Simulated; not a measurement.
C₂H₃ClO (`ClC1CO1`), charge 0, multiplicity 1.

Problem. Give a relaxed structure at PBE0-D4/def2-TZVP. (Estimate.)

Solution. Computed: 
```xyz
7

Cl   -0.803   -1.048   -1.650
C     0.034   -0.646   -0.161
C     0.122    0.735    0.279
O    -0.741   -0.219    0.903
H     0.804   -1.379    0.057
H    -0.384    1.495   -0.308
H     0.966    1.062    0.880
```

Wall-clock times of runs on this molecule (7 atoms): PBE0-D4/def2-TZVP relaxation, 11 s; PBE0-D4/def2-TZVP vibrational analysis, 45 s. They ran on 4 threads (processor not recorded). The program was a development build.
